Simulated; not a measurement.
C3H3NO (SMILES c1cnoc1): from total energies to a heat of formation

The species is C3H3NO (8 atoms), meant as a singlet with charge 0. SMILES: `c1cnoc1`. The shape is that of a PBE0-D4/def2-TZVP optimisation.

Total energies at revPBE/def2-SVP; the atoms run unrestricted:

| species | state | energy (Eh) |
| --- | --- | --- |
| C3H3NO | singlet | -245.792440 |
| C | triplet | -37.801039 |
| N | quartet | -54.522458 |
| O | triplet | -74.976439 |
| H | doublet | -0.503193 |

Harmonic wavenumbers at PBE0-D4/def2-TZVP, in cm⁻¹: 618, 662, 790, 885, 919, 928, 932, 951, 1052, 1141, 1171, 1261, 1418, 1489, 1622, 3259, 3278, 3304.

Measured heats of formation of the gaseous atoms at 298.15 K, in kJ/mol: C 716.9, N 472.4, O 249.2, H 218.0. Spin-orbit lowering of the atoms at 298 K (mean of the ground term's levels less their thermal mean, from spectra), in kJ/mol: C 0.02, O 0.40. Take 1 Eh = 2625.50 kJ/mol, 1 cm⁻¹ = 0.0119627 kJ/mol, RT = 2.479 kJ/mol.

Q: Work out the heat of formation of the gas at 298 K.

A: 
1. Electronic atomisation energy: 3 × (-37.801039) + (-54.522458) + (-74.976439) + 3 × (-0.503193) − (-245.792440) = 1.380847 Eh = 3625.4 kJ/mol.
2. Zero-point energy: half the sum of the wavenumbers, 12840 cm⁻¹ = 153.6 kJ/mol.
3. Thermal vibrational enthalpy, Σ hcν̃/(exp(hcν̃/kT) − 1): 1.9 kJ/mol. Translation, rotation and pV of a non-linear molecule: 4 RT = 9.9 kJ/mol.
4. The 8 free atoms carry 5/2 RT each: 49.6 kJ/mol.
5. Spin-orbit coupling lowers the free atoms by 3 × 0.02 + 0.40 = 0.5 kJ/mol.
6. Atomisation enthalpy at 298 K: 3625.4 − 0.5 − 153.6 − 1.9 − 9.9 + 49.6 = 3509.1 kJ/mol.
7. Sum of the atoms' heats of formation: 3526.3 kJ/mol. Heat of formation: 3526.3 − 3509.1 = +17.2 kJ/mol.

The tabulated value is +78.6 kJ/mol (CRC Handbook of Chemistry and Physics), so this level is off by -61.4 kJ/mol, or 1.8 % of the atomisation enthalpy that the table implies (3447.7 kJ/mol). Gradient-corrected functionals often overbind somewhat. Anharmonicity and any spin-orbit splitting of the molecule are left out.

Time and hardware: 6 timed runs behind this took 0.08 s to 3.6 min of wall time each (median 0.26 s), on one thread of Intel Xeon 6975P-C (Granite Rapids) or Intel Xeon at 2.3 GHz. Launch command of the longest: `dft run run.yaml --threads 1 --pin off --max-ram 2610MiB --events-out events.jsonl --progress --plain --runs-dir runs`. The hosts were shared, so the times are rough. The program was a development build.
